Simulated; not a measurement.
Band gap (eV) of solids that are layered or, for trigonal Se, built of helical chains, at two levels: PBE (PAW), and B3LYP (VWN-RPA form) (PAW).

```csv
solid,PBE,B3LYP (VWN-RPA form)
tetradymite Bi2Se3,0.21,1.02
1T (CdI2-type) PbI2,2.22,3.32
"GaS (P6₃/mmc, No. 194)",1.58,?
1T (CdI2-type) MgI2,3.49,4.86
trigonal Se,1.02,2.13
1T (CdI2-type) SnSe2,0.53,1.52
"GeSe (Pnma, No. 62)",0.68,1.70
```

### Question
Estimate the withheld B3LYP (VWN-RPA form) value from the other rows.

### Answer
One way: carry over the typical difference. The differences B3LYP (VWN-RPA form) − PBE of the other rows, in order: 0.81, 0.99, 1.02, 1.10, 1.11, 1.37; median 1.060. GaS (P6₃/mmc, No. 194): 1.58 + (1.060) = 2.64 eV; the run gives 2.82 eV. The differences spread from 0.81 to 1.37, so such an estimate is rough.

Of 7 rows, B3LYP (VWN-RPA form) is the larger in 7 and the smaller in 0.

Database compounds that came out metallic weren't drawn.

Density-functional gaps are differences of (generalised) Kohn–Sham levels.

Levels without +SOC have no spin–orbit coupling; where heavier elements are present it shifts gaps, mostly down, and can invert bands. Cells: PBE at the measured cell for 6 of them, at the measured cell (atoms relaxed with PBEsol) for 1 of them; B3LYP (VWN-RPA form) at the measured cell for 6 of them, at the measured cell (atoms relaxed with PBEsol) for 1 of them. The program's density-functional and Hartree–Fock values are scalar-relativistic unless marked +SOC, with PAW data made under PBE.
